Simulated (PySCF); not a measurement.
# AlH3Cl− (SMILES [H][Al-]([H])([H])[Cl]): wB97X-V/STO-3G

What is the vertical singlet–triplet gap of AlH3Cl− at wB97X-V/STO-3G? The job is set up through a Python script.

Program for the calculation: PySCF 2.14.0.

11 further runs of the same task are left out: 2 that didn't finish, 9 set aside as unsound or not needed.

## 1. Starting point

The species is AlH3Cl− (5 atoms), meant as a singlet with charge -1. As SMILES, `[H][Al-]([H])([H])[Cl]`. The shape comes from GFN2-xTB, which is rough for such elements, and wasn't checked as a minimum.

Bond lengths: Al1–Cl2 2.096 Å, Al1–H3 1.609 Å, Al1–H4 1.608 Å, Al1–H5 1.609 Å. Angles: Cl2–Al1–H3 107.0°, Cl2–Al1–H4 107.2°, Cl2–Al1–H5 107.4°, H3–Al1–H4 111.6°, H3–Al1–H5 111.7°, H4–Al1–H5 111.8°.

## 2. A single-point energy at wB97X-V/STO-3G

The input, job.py:

```python
from pyscf import gto, dft

molecule = gto.M(
    atom='''
Al    -0.004630     0.000794    -0.253620
Cl     0.026173    -0.034695     3.707284
H      2.895249     0.022072    -1.165942
H     -1.465275     2.521632    -1.115770
H     -1.451518    -2.509802    -1.171933
''',
    verbose=4,
    basis='sto-3g',
    unit='bohr',
    max_memory=1860,
    charge=-1,
)

mf = dft.RKS(molecule, xc='wb97x-v')
mf.conv_tol = 1e-10
mf.grids.level = 5
mf.nlcgrids.level = 1
mf.kernel()
if not mf.converged:
    mf = mf.newton().run(mf.mo_coeff, mf.mo_occ)

energy = mf.e_tot
print('E = %.10f Eh' % energy)
```

On the command line:

```
$ OMP_NUM_THREADS=1 python job.py
```

What it wrote:

```text
PySCF version 2.14.0

[... 78 lines left out ...]
converged SCF energy = -696.402282433814
E = -696.4022824338 Eh
```

Run time: 26 s. Hardware: 1 thread of Intel Xeon Platinum 8259CL at 2.50GHz (Skylake/Cascade Lake), shared host; peak memory 0.21 GiB.

## 3. The triplet at the same level

The input, run.py:

```python
from pyscf import gto, dft

mol = gto.M(
    atom=[
    ('Al', (-0.002450, 0.000420, -0.134210)),
    ('Cl', (0.013850, -0.018360, 1.961810)),
    ('H', (1.532100, 0.011680, -0.616990)),
    ('H', (-0.775390, 1.334390, -0.590440)),
    ('H', (-0.768110, -1.328130, -0.620160)),
],
    charge=-1,
    basis='sto-3g',
    max_memory=1860,
    spin=2,
    verbose=4,
)

calc0 = dft.UKS(mol)
calc0.xc = 'wb97x-v'
calc0.nlcgrids.level = 1
calc0.conv_tol = 1e-10
calc0.grids.level = 5
calc0.kernel()
if not calc0.converged:
    calc0 = calc0.newton().run(calc0.mo_coeff, calc0.mo_occ)

energy = calc0.e_tot
print('E = %.10f Eh' % energy)
```

On the command line:

```
$ OMP_NUM_THREADS=1 python run.py
```

What it wrote:

```text
PySCF version 2.14.0

[... 64 lines left out ...]
[... the frontier-level lines of each cycle are left out ...]
[... 7 lines left out ...]
[... 11 lines left out ...]
[... 11 lines left out ...]
[... 11 lines left out ...]
[... 11 lines left out ...]
[... 11 lines left out ...]
[... 11 lines left out ...]
[... 11 lines left out ...]
[... 5 lines left out ...]

cycle= 17 E= -695.963430509426  delta_E= -4.4e-10  |g|= 3.02e-06  |ddm|= 0.000151


cycle= 18 E= -695.963430509528  delta_E= -1.02e-10  |g|= 1.43e-06  |ddm|= 6.48e-05


cycle= 19 E= -695.963430509556  delta_E= -2.88e-11  |g|= 5.12e-07  |ddm|= 4.59e-05


Extra cycle  E= -695.963430509557  delta_E= -9.09e-13  |g|= 4e-07  |ddm|= 3.75e-06
converged SCF energy = -695.963430509557  <S^2> = 2.0024991  2S+1 = 3.0016656
E = -695.9634305096 Eh
```

Run time: 57 s. Hardware: 1 thread of Intel Xeon Platinum 8259CL at 2.50GHz (Skylake/Cascade Lake), shared host; peak memory 0.22 GiB.

## 4. Results

Level: wB97X-V/STO-3G.

| quantity | value |
| --- | --- |
| singlet: total energy | -696.40228 Eh |
| singlet: HOMO energy | -1.08 eV |
| singlet: LUMO energy | 17.89 eV |
| singlet: HOMO–LUMO gap (to an unbound level, set by the basis) | 18.96 eV |
| triplet: total energy | -695.96343 Eh |
| triplet: HOMO energy (highest over α and β) | 10.47 eV |
| triplet: ⟨S²⟩ | 2.002 |
| vertical energy of the triplet above the singlet | 11.942 eV |

At this shape the triplet lies 11.94 eV (275 kcal/mol) above the singlet. For an anion a state so high probably lies above electron detachment. In a minimal basis such a difference can be off by several eV, whatever the method. Mulliken charges (singlet) run from -0.63 on Cl2 to +0.69 on Al1. The HOMO (triplet) lies at positive energy, 10.47 eV; only total energies tell whether the electron is bound.
